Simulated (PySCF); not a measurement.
Stepwise substitution at one centre (B Cl-CH3). Gas-phase values, no solvent. Strings in code marks are SMILES.

These are PBE-D3(BJ)/def2-TZVP // PBE0-D4/def2-TZVP in PySCF values and carry that method's errors. Excitations are Tamm–Dancoff values on a coarser integration grid. The basis has no diffuse functions, so Rydberg states are missing or too high.

```json
[
 {"species": "0 of 3 Cl replaced by CH3 (`ClB(Cl)Cl`)", "HOMO (eV)": "-7.65", "T1 excitation (TDA) (eV)": "…"},
 {"species": "1 of 3 Cl replaced by CH3 (`CB(Cl)Cl`)", "HOMO (eV)": "-7.51", "T1 excitation (TDA) (eV)": "5.22"},
 {"species": "2 of 3 Cl replaced by CH3 (`B(Cl)(C)C`)", "HOMO (eV)": "-6.90", "T1 excitation (TDA) (eV)": "5.01"},
 {"species": "3 of 3 Cl replaced by CH3 (`CB(C)C`)", "HOMO (eV)": "-7.10", "T1 excitation (TDA) (eV)": "…"}
]
```

Fill in the missing entries.


- 0 of 3 Cl replaced by CH3 (`ClB(Cl)Cl`), T1 excitation (TDA) (eV): 4.93
- 3 of 3 Cl replaced by CH3 (`CB(C)C`), T1 excitation (TDA) (eV): 5.58
